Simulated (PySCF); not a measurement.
Lewis adducts of Zr(F)4. All species are isolated molecules in the gas phase. One relaxed conformer stands for each flexible species; it need not be the lowest. Strings in code marks are SMILES.

Computed with PBE-D3(BJ)/def2-TZVP // BP86-D3(BJ)/def2-SVP in PySCF. 

| species | HOMO (eV) | LUMO (eV) |
|---|---|---|
| free Lewis acid ([Zr(F)4]) | -10.14 | -2.36 |
| adduct with H2O ([Zr(F)4(H2O)]) | -9.07 | -1.87 |
| free base H2O (`O`) | -6.96 | -0.13 |
| adduct with CH3OH ([Zr(F)4(CH3OH)]) | -8.23 | -1.70 |
| free base N(CH3)3 (`CN(C)C`) | -4.79 | – |
| free base pyridine | -5.89 | -1.86 |
| adduct with CH3CN ([Zr(F)4(CH3CN)]) | -8.78 | -2.21 |
| free base CH3CN (`CC#N`) | -8.01 | -0.41 |
